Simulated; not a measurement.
Reactions of C₄H₈O, SMILES `CC=CCO`.

Computed with an electronic-structure code on PBE0-D4/def2-TZVP structures; ΔE is electronic, products minus reactants. CCSD(T)/CBS adds triple-zeta CCSD(T) − MP2 to the extrapolated MP2 energy (def2 sets, frozen cores). This one scheme is used for every species. Double bonds are as drawn, so ΔE can hold a change between cis and trans. DFT in def2-TZVPP. Each species was taken in one conformer, which may not be the lowest.

```tsv
reaction	r2SCAN-D4 (kJ/mol)
`C/C=C/CO` → `CCC(C)=O`	-86
`C/C=C/CO` + `CCN` → `CCNCO` + propene	15
`C/C=C/CO` → `CCCC=O`	-52
`C/C=C/CO` → `OCC1CC1`	23
`C/C=C/CO` + H₂ → `C=CCO` + CH₄	-55
`C/C=C/CO` + H–F → `C/C=C/CF` + H₂O	-6
`C/C=C/CO` → `CC1COC1`	45
`C/C=C/CO` → `CC1(C)CO1`	14
`C/C=C/CO` → `C=COCC`	11
`C/C=C/CO` → `C=CCCO`	12
```

(1) Give the CCSD(T)/CBS values in the same order. (Best estimate.)

Largest T1 diagnostic: 0.013, for `CCC(C)=O`.

Results:

(1) The calculation gave: -75, 15, -45, 30, -57, 1, 48, 26, 20, 9 kJ/mol.

Wall times of runs on species here: CCSD(T)/def2-TZVPP single point (17 runs), 0.1 s to 4.4 min each. They ran on 2 to 4 threads of various Arm Neoverse and Intel Xeon processors (where recorded). Some shared hosts; development build.
